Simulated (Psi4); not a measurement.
# C2H4B− (SMILES [BH3-]C#C): HF/def2-SV(P) (sweep point 1)

What is the vertical electron affinity of C2H4B− at HF/def2-SV(P) (sweep point 1)? The job is set up through a Python script.

Program for the calculation: Psi4 1.11.

## Step 1: The molecule

C2H4B−: 7 atoms, total charge -1, spin state singlet. As SMILES, `[BH3-]C#C`. Geometry: relaxed at GFN2-xTB.

Bond lengths: B1–C2 1.574 Å, C2–C3 1.205 Å, B1–H4 1.231 Å, B1–H5 1.231 Å, B1–H6 1.231 Å, C3–H7 1.061 Å. Angles: B1–C2–C3 179.6°, C2–B1–H4 109.5°, C2–B1–H5 109.5°, C2–B1–H6 109.4°, C2–C3–H7 179.9°, H4–B1–H5 109.4°, H4–B1–H6 109.5°, H5–B1–H6 109.5°.

## Step 2: The energy at HF/def2-SV(P) (sweep point 1)

c2h4b.py reads:

```python
import psi4

psi4.set_memory(1600000000)
psi4.set_num_threads(1)
psi4.core.set_output_file('psi4.out', False)

m = psi4.geometry("""
-1 1
B     -1.44108625     1.10872121    -0.47708026
C      0.83455975    -0.65416649     0.27453941
C      2.58346348    -1.99163905     0.85580027
H     -3.29415168    -0.19496304    -1.00522091
H     -0.84848703     2.39524676    -2.32169862
H     -1.95975937     2.50585243     1.30827629
H      4.12546110    -3.16905181     1.36538382
units au
symmetry c1
""")

psi4.set_options({
    'puream': True,
    'scf_type': 'pk',
})

E, wfn = psi4.energy("hf/def2-SV(P)", return_wfn=True)
print(f'total energy {E:.8f} hartree = {E * 27.211386:.5f} eV')
```

Started as:

```sh
python c2h4b.py
```

psi4.out, shortened:

```text
[...]
  Running in c1 symmetry.
[...]
  Nuclear repulsion =   51.234110011036833
[...]
  Multiplicity = 1
[...]
  Nalpha       = 11
  Nbeta        = 11
[...]
    Number of basis functions: 50
[...]
   @RHF iter   1:  -102.48603647747348   -1.02203e+00   7.62804e-03 ADIIS/DIIS
[...]
   @RHF iter   8:  -102.59941066746993   -6.16870e-09   3.24034e-07 DIIS
[...]
    Orbital Energies [Eh]
    ---------------------
    Doubly Occupied:
       1A    -11.015320     2A    -11.006520     3A     -7.320125
       4A     -0.796439     5A     -0.548229     6A     -0.483161
       7A     -0.288184     8A     -0.248022     9A     -0.247913
      10A     -0.162886    11A     -0.162878
[...]
  @RHF Final Energy:  -102.59941066746993
   => Energetics <=
    Nuclear Repulsion Energy =             51.2341100110368330
    One-Electron Energy =                -243.1076721996030301
    Two-Electron Energy =                  89.2741515210962859
    Total Energy =                       -102.5994106674699253
[...]
 Multipole Moments:
 ------------------------------------------------------------------------------------
     Multipole            Electronic (a.u.)      Nuclear  (a.u.)        Total (a.u.)
 ------------------------------------------------------------------------------------
 L = 1.  Multiply by 2.5417464519 to convert [e a0] to [Debye]
 Dipole X            :          2.5041140           -1.1312279            1.3728861
 Dipole Y            :         -1.9426994            0.8850202           -1.0576792
 Dipole Z            :          0.8271312           -0.3733886            0.4537426
 Magnitude           :                                                    1.7914753
[...]
```

Standard output:

```text
total energy -102.59941067 hartree = -2791.87217 eV
```

Wall time 3.6 s (1 thread of AMD EPYC, shared host); peak memory 0.19 GiB.

## Step 3: Doublet [C2H4B]2−, same level

run.py reads:

```python
import psi4

psi4.set_memory('1600 MB')
psi4.set_num_threads(1)
psi4.set_output_file('psi4.out', False)

molecule = psi4.geometry("""
-2 2
B     -1.44108625     1.10872121    -0.47708026
C      0.83455975    -0.65416649     0.27453941
C      2.58346348    -1.99163905     0.85580027
H     -3.29415168    -0.19496304    -1.00522091
H     -0.84848703     2.39524676    -2.32169862
H     -1.95975937     2.50585243     1.30827629
H      4.12546110    -3.16905181     1.36538382
units au
symmetry c1
""")

psi4.set_options({
    'basis': 'def2-SV(P)',
    'reference': 'uhf',
    'puream': True,
    'scf_type': 'pk',
    'maxiter': 150,
})

E, wfn = psi4.energy("scf", return_wfn=True)
print(f'scf energy: {E:.10f} Eh')
```

Started as:

```sh
python run.py
```

psi4.out, shortened:

```text
[...]
  Running in c1 symmetry.
[...]
  Nuclear repulsion =   51.234110011036833
[...]
  Multiplicity = 2
[...]
  Nalpha       = 12
  Nbeta        = 11
[...]
    Number of basis functions: 50
[...]
   @UHF iter   1:  -101.96778621730786   -5.03780e-01   1.18107e-02 ADIIS/DIIS
[...]
   @UHF iter  16:  -102.22347941937022    2.61655e-07   8.82609e-07 DIIS
[...]
   @S^2 Observed:                7.588873077E-01
[...]
    Orbital Energies [Eh]
    ---------------------
    Alpha Occupied:
       1A    -10.719938     2A    -10.715317     3A     -7.116374
       4A     -0.525269     5A     -0.311383     6A     -0.234261
       7A     -0.061043     8A     -0.050438     9A     -0.034106
      10A      0.042927    11A      0.090403    12A      0.341901
    Alpha Virtual:
      13A      0.552458    14A      0.627368    15A      0.631043
      16A      0.676000    17A      0.711524    18A      0.734308
      19A      0.742790    20A      0.838371    21A      0.840263
      22A      0.851311    23A      1.017165    24A      1.161931
      25A      1.174557    26A      1.285695    27A      1.304644
[...]
  @UHF Final Energy:  -102.22347941937022
   => Energetics <=
    Nuclear Repulsion Energy =             51.2341100110368330
    One-Electron Energy =                -248.2163409515467265
    Two-Electron Energy =                  94.7587515211396862
    Total Energy =                       -102.2234794193702214
  UHF NO Occupations:
  HONO-2 :   10  A 1.9985904
  HONO-1 :   11  A 1.9985578
[...]
 Multipole Moments:
 ------------------------------------------------------------------------------------
     Multipole            Electronic (a.u.)      Nuclear  (a.u.)        Total (a.u.)
 ------------------------------------------------------------------------------------
 L = 1.  Multiply by 2.5417464519 to convert [e a0] to [Debye]
 Dipole X            :          2.1782897           -1.1312279            1.0470618
 Dipole Y            :         -1.6046925            0.8850202           -0.7196723
 Dipole Z            :          0.7384891           -0.3733886            0.3651005
 Magnitude           :                                                    1.3219550
[...]
```

Standard output:

```text
scf energy: -102.2234794194 Eh
```

Wall time 3.6 s (1 thread of AMD EPYC, shared host); peak memory 0.19 GiB.

## Step 4: Outcome

At HF/def2-SV(P) (sweep point 1):

```
                                                             quantity          value
                                         singlet C2H4B−: total energy  -102.59941 Eh
                                          singlet C2H4B−: HOMO energy       -4.43 eV
                                          singlet C2H4B−: LUMO energy        9.82 eV
singlet C2H4B−: HOMO–LUMO gap (to an unbound level, set by the basis)       14.25 eV
                                      doublet [C2H4B]2−: total energy  -102.22348 Eh
                doublet [C2H4B]2−: HOMO energy (highest over α and β)        9.30 eV
                 doublet [C2H4B]2−: LUMO energy (lowest over α and β)       15.03 eV
                                              doublet [C2H4B]2−: ⟨S²⟩          0.759
                  vertical electron affinity (to the doublet dianion)     -10.230 eV
```

What this shows: The dianion lies 10.23 eV (987 kJ/mol) above the anion: the electron isn't bound at this level, and such a value depends on the basis. Without diffuse functions anions come out too high. Hartree–Fock misses the correlation that binds many anions. The HOMO (doublet [C2H4B]2−) lies at positive energy, 9.30 eV: the electron is unbound at this level or held by a compact basis; values depend on the basis.
